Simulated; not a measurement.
System: zinc-blende AlP. Method: r²SCAN0 (PAW).

Settings: plane-wave cutoff 600 eV, 8×8×8 k mesh, scalar-relativistic PAW data made under PBE.

Computed at the level's own relaxed cell.

Hill averages of the elastic tensor: K = 95.3 GPa, G = 53.8 GPa. Volume 20.358 Å³/atom, mean atomic mass 28.978 u.

**Question.** Work out the density, the sound velocities of a polycrystal and the elastic Debye temperature at this level.

**Answer.** ρ = 1.66054 × 28.978/20.358 = 2.364 g/cm³. v_l = √[(K + 4G/3)/ρ] = 8.406 km/s and v_t = √(G/ρ) = 4.771 km/s. The mean follows from 3/v_m³ = 1/v_l³ + 2/v_t³: v_m = 5.304 km/s. Θ_D = (ħ/k_B) v_m (6π²/V)^(1/3) = 76.38 K Å s/km × 5.304 × 1.4275 Å⁻¹ = 578 K, counting all atoms of the cell.

The program is a code for electronic structure.
